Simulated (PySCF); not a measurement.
Compound: C5H12P (charge -1).
SMILES with atom numbers: `[CH3:1][C:2]([CH3:3])([CH3:4])[CH2:5][PH-:6]` (hydrogens: H7, H8, H9 on C1; H10, H11, H12 on C3; H13, H14, H15 on C4; H16, H17 on C5; H18 on P6)

Torsions of this conformer, `[CH3:1][C:2]([CH3:3])([CH3:4])[CH2:5][PH-:6]`: C1–C2–C5–P6 180°, H–P6–C5–C2 83°.

The closed-shell ground state was solved at several levels (PySCF, density fitting, gas phase, non-relativistic). Geometry: PBE0-D3(BJ)/def2-SVP, one conformer, isolated ion. The geometry's basis has no diffuse functions, a weakness for an anion. The HOMO energy is positive, so at this level the finite basis confines the outermost electrons. No diffuse functions stand in pcSseg-1, which bears on an anion's orbital energies.

| level | basis functions | total energy (Eh) | HOMO (eV) | LUMO (eV) | gap (eV) |
| --- | --- | --- | --- | --- | --- |
| PBE/pcSseg-1 | 169 | -538.6221 | 2.01 | 4.12 | 2.11 |
| B3LYP/def2-SVPD | 220 | -538.8958 | 1.07 | 3.60 | 2.53 |

**Question.** What might PBE0/pcSseg-1 (169 basis functions) give for the same quantities?

**Answer.** Total energy -538.6877 Eh, HOMO 1.09 eV, LUMO 4.90 eV, gap 3.81 eV.

**Question.** Over all these levels, which gives the widest orbital gap and which the narrowest?

**Answer.** PBE0/pcSseg-1 (global hybrid, 25 % exact exchange) has the widest, 3.81 eV, and PBE/pcSseg-1 (GGA) the narrowest, 2.11 eV. The two share the basis. From the narrowest to the widest the HOMO moves by -0.92 eV and the LUMO by +0.78 eV.

Wall times with 18 atoms in the input: PBE/pcSseg-1 NMR shielding, 22 s; PBE0/pcSseg-1 NMR shielding, 22 s; TDDFT B3LYP/def2-SVPD, 48 s. They ran on one thread of Intel Xeon 6975P-C. This isn't a like-for-like benchmark. The hosts were shared, so the times are rough.
